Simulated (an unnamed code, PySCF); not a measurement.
**C2H5NO (SMILES CC(N)=O): values from several kinds of calculation**

**Molecular properties.** Highest occupied level: -5.78 eV (PBE/def2-TZVPD, PySCF) [1]. Highest occupied level: -7.41 eV (PBE0/def2-TZVPD, PySCF) [1]. Orbital gap: 5.10 eV (PBE/def2-TZVPD, PySCF) [1]. Orbital gap: 7.43 eV (PBE0/def2-TZVPD, PySCF) [1]. Atomisation energy: 869.2 kcal/mol (CCSD(T)/CBS(cc-pVTZ,cc-pVQZ) + [CCSDT(Q) - CCSD(T)]/cc-pVDZ + core + X2C, the unnamed code) [2]. Atomisation energy De: 867.1 kcal/mol (RI-MP2/CBS(aug-cc-pVTZ,aug-cc-pVQZ)+[CCSD(T)-MP2]/aug-cc-pVTZ, the unnamed code) [3].

[1] gas phase, geometry PBE-D3(BJ)/def2-SVP. [2] electronic, to ground-state atoms. No spin-orbit coupling. [3] geometry B3LYP-D3(BJ)/def2-TZVP (unnamed code). Frozen core, no spin-orbit coupling.

Each value carries the errors of the level beside it; levels differ from row to row.
